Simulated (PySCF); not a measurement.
# SiO2 (silicon dioxide molecule): CCSDT(Q)/STO-3G

What is the energy change on altering one bond length of SiO2 (silicon dioxide molecule) at CCSDT(Q)/STO-3G? Input form: a Python script.

The calculation is run with PySCF 2.14.0.

7 further runs of the same task are left out: 7 set aside as unsound or not needed.

## Step 1: The structure to begin with

SiO2 has 3 atoms, charge 0, and is taken as a singlet. As SMILES, `O=[Si]=O`. The coordinates come from a PBE0-D4/def2-TZVP relaxation.

Bond lengths: O1–Si2 1.506 Å, Si2–O3 1.506 Å. Angles: O1–Si2–O3 180.0°.

## Step 2: A single-point energy at CCSDT(Q)/STO-3G

Input file input.py:

```python
from pyscf import gto, scf, cc

system = gto.M(
    atom=[
    ('O', (0.697730, 1.229600, 0.518760)),
    ('Si', (-0.000010, 0.000000, -0.000000)),
    ('O', (-0.697730, -1.229610, -0.518760)),
],
    verbose=3,
    max_memory=1860,
    charge=0,
    basis='sto-3g',
)

mf = scf.RHF(system)
mf.conv_tol = 1e-10
mf.kernel()
if not mf.converged:
    mf = mf.newton().run(mf.mo_coeff, mf.mo_occ)

mycc = cc.CCSDT(mf, frozen=7)
mycc.kernel()
e_bracket, e_q = mycc.ccsdt_q()
etot = mycc.e_tot + e_q
print('E(%s) = %.9f' % ('CCSDT(Q)', etot))
```

On the command line:

```sh
$ OMP_NUM_THREADS=1 python input.py
```

The log of the run:

```text
converged SCF energy = -433.136469636082
_make_eris_incore_RCCSDT

WARN: A large `blksize` is being used, which may cause large memory consumption
      for storing contraction intermediates. If memory is sufficient, consider using
      `pyscf.cc.rccsdt_highm.RCCSDT` instead.

RCCSDT converged
E(RCCSDT) = -433.3629438969205   E_corr = -0.2264742608382457
E_corr(same-spin) = -0.0577229458975597
E_corr(oppo-spin) = -0.168751314940686
_make_eris_incore_RCCSDT
E(CCSDT(Q)) = -433.364939823
```

Run time: 2.1 s. Hardware: 1 thread of Arm Neoverse V1, shared host; peak memory 0.1 GiB.

## Step 3: The distorted shape, same level

Input file job.py:

```python
from pyscf import gto, cc

molecule = gto.M(
    atom='''
O    1.255922   2.213280   0.933768
Si  -0.000010   0.000000   0.000000
O   -0.697730  -1.229610  -0.518760
''',
    verbose=4,
    basis='sto-3g',
    charge=0,
    max_memory=1860,
    spin=0,
)

mf = molecule.RHF()
mf.conv_tol = 1e-10
mf.kernel()
if not mf.converged:
    mf = mf.newton().run(mf.mo_coeff, mf.mo_occ)

mycc = cc.CCSDT(mf, frozen=7)
mycc.kernel()
e_bracket, e_q = mycc.ccsdt_q()
e_final = mycc.e_tot + e_q
print('E(%s) = %.9f' % ('CCSDT(Q)', e_final))
```

On the command line:

```sh
$ OMP_NUM_THREADS=1 python job.py
```

The log of the run:

```text
PySCF version 2.14.0

[INPUT] num. atoms = 3
[INPUT] num. electrons = 30
[INPUT] charge = 0
[INPUT] spin (= nelec alpha-beta = 2S) = 0
[INPUT] symmetry False subgroup None
[INPUT] Mole.unit = angstrom
[INPUT] Symbol           X                Y                Z      unit          X                Y                Z       unit  Magmom
[INPUT]  1 O      1.255922000000   2.213280000000   0.933768000000 AA    2.373348613816   4.182493036977   1.764565783883 Bohr   0.0
[INPUT]  2 Si    -0.000010000000   0.000000000000   0.000000000000 AA   -0.000018897261   0.000000000000   0.000000000000 Bohr   0.0
[INPUT]  3 O     -0.697730000000  -1.229610000000  -0.518760000000 AA   -1.318518608893  -2.323626140026  -0.980314324379 Bohr   0.0

nuclear repulsion = 69.2521847797477
number of shells = 11
number of NR pGTOs = 57
number of NR cGTOs = 19
basis = sto-3g
ecp = {}

[... 51 lines left out ...]
converged SCF energy = -433.068279066482
[... 16 lines left out ...]
WARN: A large `blksize` is being used, which may cause large memory consumption
[... 13 lines left out ...]
Init t2, MP2 energy = -433.225274417312  E_corr(MP2) -0.156995350830
[... 45 lines left out ...]
RCCSDT converged
[... 5 lines left out ...]
E(CCSDT(Q)) = -433.255866286
```

It took 3.3 s on 1 thread of Arm Neoverse V1, shared host; peak memory 0.12 GiB.

## Step 4: Summary of results

Level: CCSDT(Q)/STO-3G, 7 core orbitals frozen.

| quantity | value |
| --- | --- |
| first shape: total energy | -433.36494 Eh |
| first shape: dipole moment (Hartree–Fock density) | 0.00 D |
| first shape: HOMO energy (Hartree–Fock orbitals) | -7.80 eV |
| first shape: LUMO energy (Hartree–Fock orbitals) | 8.03 eV |
| first shape: HOMO–LUMO gap (Hartree–Fock orbitals) | 15.84 eV |
| first shape: correlation energy (7 core orbitals frozen) | -228.5 mEh |
| first shape: T1 diagnostic | 0.038 |
| distorted shape: total energy | -433.25587 Eh |
| distorted shape: dipole moment (Hartree–Fock density) | 1.25 D |
| distorted shape: HOMO energy (Hartree–Fock orbitals) | -8.17 eV |
| distorted shape: LUMO energy (Hartree–Fock orbitals) | 6.85 eV |
| distorted shape: HOMO–LUMO gap (Hartree–Fock orbitals) | 15.02 eV |
| distorted shape: correlation energy (7 core orbitals frozen) | -187.6 mEh |
| distorted shape: T1 diagnostic | 0.025 |
| energy change with the O1–Si2 bond stretched from 1.506 to 2.711 Å | 2.968 eV |

With the O1–Si2 bond stretched from 1.506 to 2.711 Å the energy rises by 2.97 eV (286 kJ/mol). The first shape isn't relaxed at this level, so the change isn't measured from a minimum. The minimal basis adds a large error of its own. The T1 diagnostic (first shape) of 0.038 is above the customary mark for such species, so a single reference may not serve. Mulliken charges (first shape) of the mean-field density run from -0.47 on O1 to +0.95 on Si2; they depend strongly on the basis. The T1 diagnostic (distorted shape) of 0.025 is above the customary mark for such species, so a single reference may not serve.
